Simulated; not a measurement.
Program: an electronic-structure code.

Input file:

```yaml
crystal:
  periodic: [false, false, false]
  atoms:
    - { symbol: C, position_ang: [-1.322629, -1.073163, 0.281551] }
    - { symbol: C, position_ang: [-0.319287, -0.110563, 0.846966] }
    - { symbol: C, position_ang: [0.598886, 0.52743, 0.165591] }
    - { symbol: C, position_ang: [1.484953, 1.139612, -0.511043] }
    - { symbol: "N", position_ang: [2.36469, 1.768148, -1.080392] }
    - { symbol: H, position_ang: [-2.336872, -0.721473, 0.48546] }
    - { symbol: H, position_ang: [-1.200456, -1.193982, -0.792988] }
    - { symbol: H, position_ang: [-1.218224, -2.048878, 0.762118] }
    - { symbol: H, position_ang: [-0.374962, 0.059654, 1.920819] }
    - { symbol: H, position_ang: [2.407099, 1.602114, -2.075182] }
magnetization:
  spin_polarized: true
  initial_magnetization: 1
basis:
  gaussian: { orbitals: def2-SVP }
hamiltonian:
  xc: hf
md:
  timestep: 0.25
  n_steps: 25
  ensemble: nvt_langevin
  temperature: 500.0
  initial_velocities: maxwell_boltzmann
  seed: 360405
  friction: 0.005
scf:
  lower_state_search: "off"
```

Run as:

```bash
$ dft run input.yaml --threads 1 --pin off --max-ram 2048MiB --backend cpu --events-out ev --progress --plain --runs-dir out
```

Problem. Does this input run?

Solution. The program refused the input.

```
Error: a molecule whose nuclei and cores have a total charge of 36 cannot have a net charge of 0 together with 1 unpaired electrons
```

Time and hardware: the run behind this (10 atoms in its input) lasted 0.03 s of wall time on one thread of Arm Neoverse V1. The host was shared, so the time is rough. The program was a development build.
